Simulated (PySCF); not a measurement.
Isomers of C3H6NP. Method used: TDDFT CAM-B3LYP/def2-SVPD, vertical, gas phase, core orbitals frozen in the response (PySCF). Geometries: GFN2-xTB; one conformer of each isolated species. Triplets are in the Tamm–Dancoff approximation.

A. `N#CCCP`
B. `C(N(C)C)#P`
C. `CPCC#N`

Lowest singlet levels (six at most, fewer where fewer were computed) with oscillator strengths:

1. 6.55 eV (f 0.056); 7.42 eV (f 0.079); 7.50 eV (f 0.164); 7.80 eV (f 0.000); 8.11 eV (f 0.001); 8.13 eV (f 0.019); T1 5.54 eV
2. 6.51 eV (f 0.079); 6.68 eV (f 0.078); 7.08 eV (f 0.106); 7.53 eV (f 0.029); 7.88 eV (f 0.004); 8.00 eV (f 0.015); T1 5.27 eV
3. 3.10 eV (f 0.000); 4.61 eV (f 0.026); 5.22 eV (f 0.045); 5.56 eV (f 0.000); 6.41 eV (f 0.005); 6.61 eV (f 0.000); T1 2.73 eV

Question: Which spectrum belongs to which structure?

Answer: 1 = A, 2 = C, 3 = B.
- A: S1 at 6.55 eV, HOMO→LUMO (90%); Löwdin shares by element: HOMO phosphorus 65%, hydrogen 15% or more, carbon 11% or more; LUMO carbon 35%, phosphorus 26% (atoms not listed hold the other 40%); HOMO -9.15 and LUMO 0.63 eV; point group Cs, 1 of its 6 listed states under f = 0.0005.
- B: S1 at 3.10 eV, HOMO→LUMO (98%); Löwdin shares by element: HOMO phosphorus 44%, carbon 25% or more, nitrogen 22%; LUMO phosphorus 55%, carbon 31% or more, nitrogen 6%; HOMO -6.85 and LUMO 0.43 eV; point group Cs, 3 of its 6 listed states under f = 0.0005.
- C: S1 at 6.51 eV, HOMO→LUMO (62%), HOMO→LUMO+1 (26%); Löwdin shares by element: HOMO phosphorus 62%, carbon 19% or more, hydrogen 6% or more; LUMO carbon 35% or more, phosphorus 25%, hydrogen 11% or more (atoms not listed hold the other 29%); HOMO -8.82 and LUMO 0.91 eV.
A and C have S1 within 0.04 eV of each other; their strongest listed levels stand at 7.50 eV (f 0.164) and 7.08 eV (f 0.106).

Time and hardware: 3 timed runs behind this (TDDFT CAM-B3LYP/def2-SVPD; inputs of 11 atoms) took 15 to 61 s of wall time each, on one thread of Arm Neoverse V1 (where recorded). Some hosts were shared with other jobs, which can slow a run.
